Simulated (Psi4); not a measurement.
# wB97M-V/def2-SVP run of C2F3N (trifluoromethylisocyanide)

What is the vertical ionisation energy of C2F3N (trifluoromethylisocyanide) at wB97M-V/def2-SVP? 

The results are computed with Psi4 1.11.

### Step 1. The molecule

The species is C2F3N (6 atoms), meant as a singlet with charge 0. SMILES: `[C-]#[N+]C(F)(F)F`. The coordinates come from a PBE0-D4/def2-TZVP relaxation.

Bond lengths: C1–N2 1.169 Å, N2–C3 1.402 Å, C3–F4 1.323 Å, C3–F5 1.323 Å, C3–F6 1.323 Å. Angles: C1–N2–C3 180.0°, N2–C3–F4 110.1°, N2–C3–F5 110.1°, N2–C3–F6 110.1°, F4–C3–F5 108.8°, F4–C3–F6 108.8°, F5–C3–F6 108.8°.

### Step 2. The energy at wB97M-V/def2-SVP

Contents of c2f3n.xyz:

```xyz
6
C2F3N
C      0.847870    -1.738560     0.906050
N      0.383970    -0.786810     0.410270
C     -0.172600     0.353950    -0.184440
F     -1.291150     0.037040    -0.816420
F      0.677790     0.873500    -1.054990
F     -0.445880     1.260880     0.739530
```

Contents of run.py:

```python
import psi4

psi4.set_memory('2200 MB')
psi4.set_num_threads(1)
psi4.core.set_output_file('run.log', False)

with open('c2f3n.xyz') as f:
    atoms = ''.join(f.readlines()[2:])
m = psi4.geometry('0 1\n' + atoms + 'symmetry c1')

psi4.set_options({
    'basis': 'def2-SVP',
    'puream': True,
    'e_convergence': 1e-09,
    'd_convergence': 1e-08,
    'scf_type': 'pk',
    'dft_radial_points': 99,
    'dft_spherical_points': 590,
})

E, wfn = psi4.energy('WB97M-V', return_wfn=True)
print('E =', round(E, 9))
for k, v in sorted(psi4.core.scalar_variables().items()):
    print(f'{k:45s} {v:18.10f}')
```

The run is started by

```sh
$ python run.py
```

run.log:

```text
[...]
  Running in c1 symmetry.
[...]
  Nuclear repulsion =  237.787180612646182
[...]
  Multiplicity = 1
[...]
  Nalpha       = 23
  Nbeta        = 23
[...]
    Number of basis functions: 84
[...]
   @RKS iter   1:  -429.87926743056232   -4.61983e-01   6.97312e-03 ADIIS/DIIS
[...]
   @RKS iter  10:  -430.00908966040333   -4.41105e-11   9.98378e-09 DIIS
[...]
    Orbital Energies [Eh]
    ---------------------
    Doubly Occupied:
       1A    -24.981567     2A    -24.981518     3A    -24.981510
       4A    -14.594499     5A    -10.694571     6A    -10.452146
       7A     -1.486268     8A     -1.386681     9A     -1.386677
      10A     -1.122943    11A     -0.920124    12A     -0.803901
      13A     -0.758335    14A     -0.758334    15A     -0.623100
      16A     -0.623091    17A     -0.599060    18A     -0.587830
      19A     -0.587828    20A     -0.557495    21A     -0.512620
      22A     -0.512614    23A     -0.449290
[...]
  @RKS Final Energy:  -430.00908966040333
   => Energetics <=
    Nuclear Repulsion Energy =            237.7871806126461820
    One-Electron Energy =               -1064.4254330074968493
    Two-Electron Energy =                 432.2436749420977549
    DFT Exchange-Correlation Energy =     -35.8017680040466573
    Empirical Dispersion Energy =           0.0000000000000000
    VV10 Nonlocal Energy =                  0.1872557963962989
    Total Energy =                       -430.0090896604033333
[...]
 Multipole Moments:
 ------------------------------------------------------------------------------------
     Multipole            Electronic (a.u.)      Nuclear  (a.u.)        Total (a.u.)
 ------------------------------------------------------------------------------------
 L = 1.  Multiply by 2.5417464519 to convert [e a0] to [Debye]
 Dipole X            :         -0.9599947            0.7999949           -0.1599998
 Dipole Y            :          1.9682275           -1.6399547            0.3282728
 Dipole Z            :         -1.0258342            0.8548547           -0.1709795
 Magnitude           :                                                    0.4032331
[...]
```

The script printed:

```text
E = -430.00908966
CURRENT ENERGY                                   -430.0090896604
CURRENT REFERENCE ENERGY                         -430.0090896604
DD SOLVATION ENERGY                                 0.0000000000
DFT FUNCTIONAL TOTAL ENERGY                      -430.0090896604
DFT TOTAL ENERGY                                 -430.0090896604
DFT VV10 ENERGY                                     0.1872557964
DFT XC ENERGY                                     -35.8017680040
GRID ELECTRONS ALPHA                               23.0000000297
GRID ELECTRONS BETA                                23.0000000297
GRID ELECTRONS TOTAL                               46.0000000595
NUCLEAR REPULSION ENERGY                          237.7871806126
ONE-ELECTRON ENERGY                             -1064.4254330075
PCM POLARIZATION ENERGY                             0.0000000000
PE ENERGY                                           0.0000000000
SCF ITERATION ENERGY                             -430.0090896604
SCF ITERATIONS                                     10.0000000000
SCF TOTAL ENERGY                                 -430.0090896604
TWO-ELECTRON ENERGY                               432.2436749421
XC GRID RADIAL POINTS                              99.0000000000
XC GRID SPHERICAL POINTS                          590.0000000000
XC GRID TOTAL POINTS                           331473.0000000000
```

Run time: 80 s. Hardware: 1 thread of Intel Xeon Platinum 8375C at 2.90GHz (Ice Lake), shared host; peak memory 1.2 GiB.

### Step 3. The doublet cation, same level

Contents of calc.py:

```python
import psi4

psi4.set_memory('2200 MB')
psi4.set_num_threads(1)
psi4.set_output_file('output.dat', False)

geom = psi4.geometry("""
1 2
C      0.847870    -1.738560     0.906050
N      0.383970    -0.786810     0.410270
C     -0.172600     0.353950    -0.184440
F     -1.291150     0.037040    -0.816420
F      0.677790     0.873500    -1.054990
F     -0.445880     1.260880     0.739530
symmetry c1
no_reorient
no_com
""")

psi4.set_options({
    'reference': 'uks',
    'puream': True,
    'e_convergence': 1e-09,
    'd_convergence': 1e-08,
    'scf_type': 'pk',
    'dft_radial_points': 99,
    'dft_spherical_points': 590,
    'maxiter': 100,
})

E, wfn = psi4.energy("wb97m-v/def2-SVP", molecule=geom, return_wfn=True)
print('E =', round(E, 9))
```

The run is started by

```sh
$ python calc.py
```

output.dat:

```text
[...]
  Running in c1 symmetry.
[...]
  Nuclear repulsion =  237.787180612646182
[...]
  Multiplicity = 2
[...]
  Nalpha       = 23
  Nbeta        = 22
[...]
    Number of basis functions: 84
[...]
   @UKS iter   1:  -429.37958446432793    3.77000e-02   7.38061e-03 ADIIS/DIIS
[...]
   @UKS iter  15:  -429.54117206967743   -9.09495e-13   2.68702e-09 DIIS
[...]
   @S^2 Observed:                7.814669753E-01
[...]
    Orbital Energies [Eh]
    ---------------------
    Alpha Occupied:
       1A    -25.181710     2A    -25.181659     3A    -25.181658
       4A    -14.949243     5A    -10.916604     6A    -10.889084
       7A     -1.688409     8A     -1.584891     9A     -1.584887
      10A     -1.446004    11A     -1.204725    12A     -1.007525
      13A     -0.961139    14A     -0.961137    15A     -0.905455
      16A     -0.856328    17A     -0.856320    18A     -0.807745
      19A     -0.807744    20A     -0.801471    21A     -0.768904
      22A     -0.768902    23A     -0.749157
    Alpha Virtual:
      24A     -0.279467    25A     -0.279464    26A      0.001520
[...]
  @UKS Final Energy:  -429.54117206967743
   => Energetics <=
    Nuclear Repulsion Energy =            237.7871806126461820
    One-Electron Energy =               -1053.1611274577458062
    Two-Electron Energy =                 421.2400236888842642
    DFT Exchange-Correlation Energy =     -35.5915440590870134
    Empirical Dispersion Energy =           0.0000000000000000
    VV10 Nonlocal Energy =                  0.1842951456250284
    Total Energy =                       -429.5411720696774296
[...]
 Multipole Moments:
 ------------------------------------------------------------------------------------
     Multipole            Electronic (a.u.)      Nuclear  (a.u.)        Total (a.u.)
 ------------------------------------------------------------------------------------
 L = 1.  Multiply by 2.5417464519 to convert [e a0] to [Debye]
 Dipole X            :          6.4034364           -5.2794224            1.1240141
 Dipole Y            :        -13.1278570           10.8233119           -2.3045451
 Dipole Z            :          6.8426682           -5.6415317            1.2011366
 Magnitude           :                                                    2.8314422
[...]
```

The script printed:

```text
E = -429.54117207
```

Run time: 2.1 min. Hardware: 1 thread of Intel Xeon Platinum 8375C at 2.90GHz (Ice Lake), shared host; peak memory 1.2 GiB.

### Step 4. What came out

Level: wB97M-V/def2-SVP.

| quantity | value |
| --- | --- |
| singlet C2F3N: total energy | -430.00909 Eh |
| singlet C2F3N: dipole moment | 1.02 D |
| singlet C2F3N: HOMO energy | -12.23 eV |
| singlet C2F3N: LUMO energy | 1.79 eV |
| singlet C2F3N: HOMO–LUMO gap | 14.01 eV |
| doublet cation: total energy | -429.54117 Eh |
| doublet cation: HOMO energy (highest over α and β) | -20.39 eV |
| doublet cation: LUMO energy (lowest over α and β) | -13.03 eV |
| doublet cation: ⟨S²⟩ | 0.781 |
| vertical ionisation energy (to the doublet cation) | 12.733 eV |

What this shows: Removing an electron at fixed nuclei costs 12.73 eV (1229 kJ/mol). −ε(HOMO) before ionisation, 12.23 eV, is 0.51 eV below this ionisation energy.
